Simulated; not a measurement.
# SiH3 (silyl radical) at 6 levels

Wanted: a comparison of 6 runs (U-wB97X/3-21G, USVWN5/3-21G, UPBE0/6-31G*, UMP2/6-31G*, UCCSDT(Q)/6-31G*, UCCSDT/6-31G*) of SiH3 (silyl radical). 

Program for the calculation: unnamed code.

61 further runs of the same task are left out: 61 set aside as unsound or not needed.

### Step 1. Starting point

The species is SiH3 (4 atoms), meant as a doublet with charge 0. As SMILES, `[SiH3]`. The H2–Si1 distance was set to 3.621 Å, away from the relaxed value. At this shape a bond of the SMILES string is far longer than usual.

Bond lengths: Si1–H3 1.449 Å, Si1–H4 1.448 Å. Angles: H3–Si1–H4 115.3°.

### Step 2. The energy at U-wB97X/3-21G (run 1)

The input, job.yaml:

```yaml
crystal:
  periodic: [false, false, false]
  atoms:
    - {symbol: Si, position_ang: [-0.364265, -1.039920, -1.946186]}
    - {symbol: H, position_ang: [0.587110, 0.661780, 1.105640]}
    - {symbol: H, position_ang: [-0.765785, -2.422610, -1.787706]}
    - {symbol: H, position_ang: [-1.169535, -0.262310, -2.865036]}
basis:
  gaussian:
    orbitals: 3-21G.json
magnetization:
  spin_polarized: true
  initial_magnetization: 1
hamiltonian:
  xc: {name: wB97X}
accuracy: high
```

The basis set 3-21G is read from a file made from the Basis Set Exchange's data (not shown).

Command:

```
$ dft run job.yaml --threads 1 --pin off --max-ram 2610MiB --events-out events.jsonl --progress --plain --runs-dir runs
```

Log:

```text
Warning: RAYON_NUM_THREADS=1 ignored (pool sized by the plan → 1); use --threads N
Functional definition: wB97X
  name "wB97X"
  parameter omega = 0.3/bohr
  parameter cx = 0.157706
  parameter cx1 = 0.726479
  parameter cx2 = 1.04760
  parameter cx3 = -5.70635
  parameter cx4 = 13.2794
  parameter css1 = -4.33879
  parameter css2 = 18.2308
  parameter css3 = -31.7430
  parameter css4 = 17.2901
  parameter cos1 = 2.37031
  parameter cos2 = -11.3995
  parameter cos3 = 6.58405
  parameter cos4 = -3.78132
  exchange = spin_sum(e_x_unif_sr(omega)*poly(b97_u_x, 1 - cx, cx1, cx2, cx3, cx4)) + cx*exact_x_sr(omega)
      + exact_x_lr(omega)
  correlation = spin_sum(e_c_pw_same_spin*poly(b97_u_same, 1, css1, css2, css3, css4))
      + integral(e_c_pw_opposite_spin*poly(b97_u_opposite, 1, cos1, cos2, cos3, cos4))
362 factors; integrals over basis functions are off by at most 3.1e-9 eV
158 factors; integrals over basis functions are off by at most 1.2e-9 eV
mean field evaluation 1: about -7876.8084 eV, gradient 7.2e0 eV
mean field evaluation 2: about -7877.9941 eV, gradient 4.3e0 eV
mean field evaluation 4: about -7878.5118 eV, gradient 1.0e0 eV
mean field evaluation 8: about -7878.5418 eV, gradient 3.0e-1 eV
mean field evaluation 16: about -7878.5807 eV, gradient 1.3e-1 eV
mean field evaluation 32: about -7878.5376 eV, gradient 1.1e-1 eV
mean field -7878.58138753 eV, -289.5325256974 hartree, gradient 6.4e-8 eV, S^2 1.123163; 3 other end points of the search recorded, 0 dependent functions left out
reference -7878.58138612 eV, -289.5325256458 hartree; 9, 8 occupied and 10, 11 virtual orbitals, 362 factors
Total energy: -7878.58138612 eV, -289.5325256458 hartree
```

Run time: 12 s. Hardware: 1 thread of Arm Neoverse V2, shared host; peak memory 0.29 GiB.

### Step 3. The energy at USVWN5/3-21G (run 2)

The input, job.yaml:

```yaml
crystal:
  periodic: [false, false, false]
  atoms:
    - symbol: Si
      position_ang: [-0.364265, -1.039920, -1.946186]
    - symbol: H
      position_ang: [0.587110, 0.661780, 1.105640]
    - symbol: H
      position_ang: [-0.765785, -2.422610, -1.787706]
    - symbol: H
      position_ang: [-1.169535, -0.262310, -2.865036]
basis:
  gaussian:
    orbitals: 3-21G.json
magnetization:
  spin_polarized: true
  initial_magnetization: 1
hamiltonian:
  xc: {name: SVWN5}
accuracy: high
```

The basis set 3-21G is read from a file made from the Basis Set Exchange's data (not shown).

Command:

```
$ dft run job.yaml --threads 1 --pin off --max-ram 2610MiB --events-out events.jsonl --progress --plain --runs-dir runs
```

Log:

```text
Warning: RAYON_NUM_THREADS=1 ignored (pool sized by the plan → 1); use --threads N
Functional definition: SVWN5
  name "SVWN5"
  exchange = slater_x
  correlation = vwn5_c
362 factors; integrals over basis functions are off by at most 3.1e-9 eV
mean field evaluation 1: about -7845.6460 eV, gradient 5.2e0 eV
mean field evaluation 2: about -7845.8267 eV, gradient 3.2e0 eV
mean field evaluation 4: about -7846.0476 eV, gradient 4.4e-1 eV
mean field evaluation 8: about -7846.0492 eV, gradient 3.4e-2 eV
mean field evaluation 16: about -7846.0492 eV, gradient 3.7e-6 eV
mean field evaluation 32: about -7845.8508 eV, gradient 9.2e-8 eV
mean field -7846.04921926 eV, -288.3369905646 hartree, gradient 3.2e-8 eV, S^2 1.129624; 1 other end points of the search recorded, 0 dependent functions left out
reference -7846.04922163 eV, -288.3369906517 hartree; 9, 8 occupied and 10, 11 virtual orbitals, 362 factors
Total energy: -7846.04922163 eV, -288.3369906517 hartree
```

It took 0.89 s on 1 thread of Arm Neoverse V2, shared host; peak memory 0.094 GiB.

Run 3 isn't shown in full; the table further down has it.

### Step 4. The energy at UMP2/6-31G(d) (spherical functions) (run 4)

The input, run.yaml:

```yaml
crystal:
  periodic: [false, false, false]
  atoms:
    - symbol: Si
      position_ang: [-0.364265, -1.039920, -1.946186]
    - symbol: H
      position_ang: [0.587110, 0.661780, 1.105640]
    - symbol: H
      position_ang: [-0.765785, -2.422610, -1.787706]
    - symbol: H
      position_ang: [-1.169535, -0.262310, -2.865036]
basis:
  gaussian:
    orbitals: 6-31G_st_-spherical.json
total_charge: 0
magnetization:
  spin_polarized: true
  initial_magnetization: 1
correlation:
  method: mp2
  frozen_orbitals: {H: 0, Si: 5}
accuracy: high
```

The basis set 6-31G* is read from a file made from the Basis Set Exchange's data (not shown).

Command:

```
$ dft run run.yaml --threads 1 --pin off --max-ram 2610MiB --events-out events.jsonl --progress --plain --runs-dir runs
```

Log:

```text
Warning: RAYON_NUM_THREADS=1 ignored (pool sized by the plan → 1); use --threads N
Functional definition: HF
  name "HF"
  exchange = exact_x
  correlation = 0
437 factors; integrals over basis functions are off by at most 4.8e-9 eV
mean field evaluation 1: about -7901.4613 eV, gradient 9.3e0 eV
mean field evaluation 2: about -7901.4923 eV, gradient 9.4e0 eV
mean field evaluation 4: about -7904.1906 eV, gradient 2.9e0 eV
mean field evaluation 8: about -7904.5137 eV, gradient 7.4e-1 eV
mean field evaluation 16: about -7904.6977 eV, gradient 8.4e-3 eV
mean field evaluation 32: about -7904.6360 eV, gradient 1.2e-3 eV
mean field -7904.69770740 eV, -290.4922827506 hartree, gradient 6.6e-8 eV, S^2 1.369759; 5 other end points of the search recorded, 0 dependent functions left out
5 core orbitals not correlated: weight in the atoms' cores, before any rotation towards them, 1.000 or more for the frozen orbitals, at most 0.000 for the correlated occupied ones
reference -7904.69770740 eV, -290.4922827506 hartree; 4, 3 occupied and 15, 16 virtual orbitals, 437 factors
second order -1.54302458 eV of doubles, -0.00000000 eV of singles
Total energy: -7906.24073198 eV, -290.5489878579 hartree
```

Run time: 0.24 s. Hardware: 1 thread of Arm Neoverse V2, shared host.

Run 5 isn't shown in full; the table further down has it.

### Step 5. The energy at UCCSDT/6-31G(d) (spherical functions) (run 6)

The input, in.yaml:

```yaml
crystal:
  periodic: [false, false, false]
  atoms:
    - {symbol: Si, position_ang: [-0.364265, -1.039920, -1.946186]}
    - {symbol: H, position_ang: [0.587110, 0.661780, 1.105640]}
    - {symbol: H, position_ang: [-0.765785, -2.422610, -1.787706]}
    - {symbol: H, position_ang: [-1.169535, -0.262310, -2.865036]}
basis:
  gaussian:
    orbitals: 6-31G_st_-spherical.json
magnetization:
  spin_polarized: true
  initial_magnetization: 1
correlation:
  method: ccsdt
  frozen_orbitals: {H: 0, Si: 5}
accuracy: high
scf:
  omitted_lower_state_checks: [cluster_reference, increment]
```

The basis set 6-31G* is read from a file made from the Basis Set Exchange's data (not shown).

Command:

```
$ dft run in.yaml --threads 1 --pin off --max-ram 2610MiB --events-out events.jsonl --progress --plain --runs-dir runs
```

Log:

```text
Warning: RAYON_NUM_THREADS=1 ignored (pool sized by the plan → 1); use --threads N
[... 13 lines left out ...]
5 core orbitals not correlated: weight in the atoms' cores, before any rotation towards them, 1.000 or more for the frozen orbitals, at most 0.000 for the correlated occupied ones
[... 61 lines left out ...]
Total energy: -7906.93565586 eV, -290.5745258395 hartree
Checks for a lower state left out: cluster_reference, increment
```

Wall time 2 s (1 thread of Arm Neoverse V2, shared host).

### Step 6. All runs side by side

```tsv
run	level	frozen core orbitals	energy (Eh)	⟨S²⟩	wall time
1	U-wB97X/3-21G	–	-289.532526	1.123	12 s
2	USVWN5/3-21G	–	-288.336991	1.130	0.89 s
3	UPBE0/6-31G* (spherical functions)	–	-290.945075	1.221	3.3 s
4	UMP2/6-31G* (spherical functions)	5	-290.548988	1.370	0.24 s
5	UCCSDT(Q)/6-31G* (spherical functions)	5	-290.574610	1.370	2.2 s
6	UCCSDT/6-31G* (spherical functions)	5	-290.574526	1.370	2 s
```

### Step 7. Summary of results

| quantity | value |
| --- | --- |
| run 6: total energy | -290.57453 Eh |
| run 6: correlation energy (5 core orbitals frozen) | -82.2 mEh |
| run 6: ⟨S²⟩ of the reference determinant | 1.370 |
| run 6: T1 diagnostic | 0.114 |

In words: Totals of different functionals can't be ranked against each other. Spin contamination of the reference: run 4 ⟨S²⟩ = 1.37, run 5 ⟨S²⟩ = 1.37, run 6 ⟨S²⟩ = 1.37, run 3 ⟨S²⟩ = 1.22, run 2 ⟨S²⟩ = 1.13, run 1 ⟨S²⟩ = 1.12. Where it is this large, the reference is a mixture of spin states, and values that rest on it are in doubt. All runs together took 20 s, the longest 12 s.
